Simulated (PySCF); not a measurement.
Method: PBE-D3(BJ)/def2-TZVP // B3LYP-D3(BJ)/def2-TZVP (PySCF 2.14.0). All species are isolated molecules in the gas phase. 

Reference species (SMILES): `N#CCC#N` (neutral, multiplicity 1).

```json
{
 "HOMO": "-8.73 eV",
 "S1 oscillator strength": "0.002"
}
```

Changed species: `C#N` (X = H; the reference has X = cyanomethyl).

Problem. Predict the effect on the HOMO and S1 oscillator strength.

Solution. the HOMO falls by 0.31 eV, to -9.04 eV; the S1 oscillator strength stays essentially unchanged.
